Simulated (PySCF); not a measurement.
# OH (SMILES [OH]) at UHF/3-21G

What is the vertical electron affinity of OH at UHF/3-21G? The job is set up through a Python script.

Program for the calculation: PySCF 2.14.0.

2 further runs of the same task are left out: 2 set aside as unsound or not needed.

## 1. The molecule

OH: 2 atoms, total charge 0, spin state doublet. SMILES: `[OH]`. The shape is that of a PBE0-D4/def2-TZVP optimisation.

Bond lengths: O1–H2 0.973 Å.

## 2. The energy at UHF/3-21G

job.py

```python
from pyscf import gto, scf

mol = gto.M(
    atom=[
    ('O', (0.415880, -0.133150, 0.214550)),
    ('H', (-0.415880, 0.133150, -0.214550)),
],
    verbose=4,
    basis='3-21g',
    charge=0,
    max_memory=1860,
    spin=1,
)

myscf = scf.UHF(mol)
myscf.conv_tol = 1e-10
myscf.kernel()
if not myscf.converged:
    myscf = myscf.newton().run(myscf.mo_coeff, myscf.mo_occ)

energy = myscf.e_tot
print('E(%s) = %.9f' % ('HF', energy))
```

The run is started by

```console
$ OMP_NUM_THREADS=1 python job.py
```

Standard output:

```text
PySCF version 2.14.0

[INPUT] num. atoms = 2
[INPUT] num. electrons = 9
[INPUT] charge = 0
[INPUT] spin (= nelec alpha-beta = 2S) = 1
[INPUT] symmetry False subgroup None
[INPUT] Mole.unit = angstrom
[INPUT] Symbol           X                Y                Z      unit          X                Y                Z       unit  Magmom
[INPUT]  1 O      0.415880000000  -0.133150000000   0.214550000000 AA    0.785899300684  -0.251617033486   0.405440740025 Bohr   0.0
[INPUT]  2 H     -0.415880000000   0.133150000000  -0.214550000000 AA   -0.785899300684   0.251617033486  -0.405440740025 Bohr   0.0

nuclear repulsion = 4.35057424174363
number of shells = 7
number of NR pGTOs = 18
number of NR cGTOs = 11
basis = 3-21g
ecp = {}

******** <class 'pyscf.scf.uhf.UHF'> ********
method = UHF
initial guess = minao
damping factor = 0
level_shift factor = 0
DIIS = <class 'pyscf.scf.diis.CDIIS'>
diis_start_cycle = 1
diis_space = 8
diis_damp = 0
SCF conv_tol = 1e-10
SCF conv_tol_grad = None
SCF max_cycles = 50
direct_scf = True
direct_scf_tol = 1e-13
number electrons alpha = 5  beta = 4
Set gradient conv threshold to 1e-05
init E= -74.5684876342075
[... the frontier-level lines of each cycle are left out ...]


cycle= 1 E= -74.9573588779563  delta_E= -0.389  |g|= 0.15  |ddm|= 0.816
cycle= 2 E= -74.9690755255178  delta_E= -0.0117  |g|= 0.0398  |ddm|= 0.14
cycle= 3 E= -74.9698705925107  delta_E= -0.000795  |g|= 0.0148  |ddm|= 0.029
cycle= 4 E= -74.9700268115221  delta_E= -0.000156  |g|= 0.00609  |ddm|= 0.013
cycle= 5 E= -74.9700765401431  delta_E= -4.97e-05  |g|= 0.0023  |ddm|= 0.00962
cycle= 6 E= -74.9700886372457  delta_E= -1.21e-05  |g|= 0.000705  |ddm|= 0.00646
cycle= 7 E= -74.9700898864167  delta_E= -1.25e-06  |g|= 0.000116  |ddm|= 0.00265
cycle= 8 E= -74.9700899040237  delta_E= -1.76e-08  |g|= 1.37e-05  |ddm|= 0.000298
cycle= 9 E= -74.9700899041732  delta_E= -1.5e-10  |g|= 9.26e-07  |ddm|= 2.17e-05
cycle= 10 E= -74.970089904174  delta_E= -7.82e-13  |g|= 1.87e-07  |ddm|= 1.58e-06
Extra cycle  E= -74.970089904174  delta_E= 1.42e-14  |g|= 6.35e-08  |ddm|= 2.31e-07
converged SCF energy = -74.970089904174  <S^2> = 0.75315027  2S+1 = 2.0031478
E(HF) = -74.970089904
```

Run time: 0.57 s. Hardware: 1 thread of Arm Neoverse V2, shared host; peak memory 0.097 GiB.

## 3. The singlet anion at the same level

run.py

```python
from pyscf import gto, scf

mol = gto.M(
    atom=[
    ('O', (0.415880, -0.133150, 0.214550)),
    ('H', (-0.415880, 0.133150, -0.214550)),
],
    max_memory=1860,
    charge=-1,
    basis='3-21g',
    verbose=4,
)

myscf = scf.RHF(mol)
myscf.conv_tol = 1e-10
myscf.kernel()
if not myscf.converged:
    myscf = myscf.newton().run(myscf.mo_coeff, myscf.mo_occ)

e_tot = myscf.e_tot
print('Final energy', e_tot)
```

The run is started by

```console
$ OMP_NUM_THREADS=1 python run.py
```

Standard output:

```text
PySCF version 2.14.0

[INPUT] num. atoms = 2
[INPUT] num. electrons = 10
[INPUT] charge = -1
[INPUT] spin (= nelec alpha-beta = 2S) = 0
[INPUT] symmetry False subgroup None
[INPUT] Mole.unit = angstrom
[INPUT] Symbol           X                Y                Z      unit          X                Y                Z       unit  Magmom
[INPUT]  1 O      0.415880000000  -0.133150000000   0.214550000000 AA    0.785899300684  -0.251617033486   0.405440740025 Bohr   0.0
[INPUT]  2 H     -0.415880000000   0.133150000000  -0.214550000000 AA   -0.785899300684   0.251617033486  -0.405440740025 Bohr   0.0

nuclear repulsion = 4.35057424174363
number of shells = 7
number of NR pGTOs = 18
number of NR cGTOs = 11
basis = 3-21g
ecp = {}

******** <class 'pyscf.scf.hf.RHF'> ********
method = RHF
initial guess = minao
damping factor = 0
level_shift factor = 0
DIIS = <class 'pyscf.scf.diis.CDIIS'>
diis_start_cycle = 1
diis_space = 8
diis_damp = 0
SCF conv_tol = 1e-10
SCF conv_tol_grad = None
SCF max_cycles = 50
direct_scf = True
direct_scf_tol = 1e-13
Set gradient conv threshold to 1e-05
Initial guess from minao.
init E= -74.5684876342075
  HOMO = -0.415702270158662  LUMO = 0.203173339089377  gap/eV = 16.84046
cycle= 1 E= -74.7471173353409  delta_E= -0.179  |g|= 0.813  |ddm|= 1.03
  HOMO = 0.195930201316656  LUMO = 0.672839287871793  gap/eV = 12.97736
cycle= 2 E= -74.8422979834103  delta_E= -0.0952  |g|= 0.414  |ddm|= 0.806
  HOMO = 0.0382705659479838  LUMO = 0.651791853792909  gap/eV = 16.69476
cycle= 3 E= -74.8659964635013  delta_E= -0.0237  |g|= 0.0363  |ddm|= 0.212
  HOMO = 0.0241248926931661  LUMO = 0.66520080414226  gap/eV = 17.44456
cycle= 4 E= -74.8666362638313  delta_E= -0.00064  |g|= 0.00821  |ddm|= 0.0613
  HOMO = 0.0199290707157469  LUMO = 0.664635869615155  gap/eV = 17.54337
cycle= 5 E= -74.8666717434346  delta_E= -3.55e-05  |g|= 0.000527  |ddm|= 0.0186
  HOMO = 0.0197589938696763  LUMO = 0.664697957193622  gap/eV = 17.54968
cycle= 6 E= -74.8666718721609  delta_E= -1.29e-07  |g|= 8.45e-05  |ddm|= 0.0012
  HOMO = 0.0197440637758737  LUMO = 0.664687075919695  gap/eV = 17.54979
cycle= 7 E= -74.8666718749778  delta_E= -2.82e-09  |g|= 4.38e-06  |ddm|= 0.000186
  HOMO = 0.0197438369327205  LUMO = 0.664690056473733  gap/eV = 17.54988
cycle= 8 E= -74.8666718749811  delta_E= -3.25e-12  |g|= 3.8e-07  |ddm|= 3.16e-06
  HOMO = 0.0197437248051085  LUMO = 0.664689908349961  gap/eV = 17.54988
Extra cycle  E= -74.8666718749811  delta_E= -4.26e-14  |g|= 9.62e-08  |ddm|= 4.36e-07
converged SCF energy = -74.8666718749811
Final energy -74.86667187498111
```

Run time: 0.51 s. Hardware: 1 thread of Arm Neoverse V2, shared host; peak memory 0.1 GiB.

## 4. Results

At UHF/3-21G:

| quantity | value |
| --- | --- |
| doublet OH: total energy | -74.97009 Eh |
| doublet OH: dipole moment | 1.99 D |
| doublet OH: HOMO energy (highest over α and β) | -13.11 eV |
| doublet OH: LUMO energy (lowest over α and β) | 4.80 eV |
| doublet OH: ⟨S²⟩ | 0.753 |
| singlet anion: total energy | -74.86667 Eh |
| singlet anion: HOMO energy | 0.54 eV |
| singlet anion: LUMO energy | 18.09 eV |
| singlet anion: HOMO–LUMO gap (to an unbound level, set by the basis) | 17.55 eV |
| vertical electron affinity (to the singlet anion) | -2.814 eV |

In words: The anion lies 2.81 eV (65 kcal/mol) above the neutral: the electron isn't bound at this level, and such a value depends on the basis. Without diffuse functions anions come out too high. Hartree–Fock misses the correlation that binds many anions. The HOMO (singlet anion) lies at positive energy, 0.54 eV: the electron is unbound at this level or held by a compact basis; values depend on the basis.
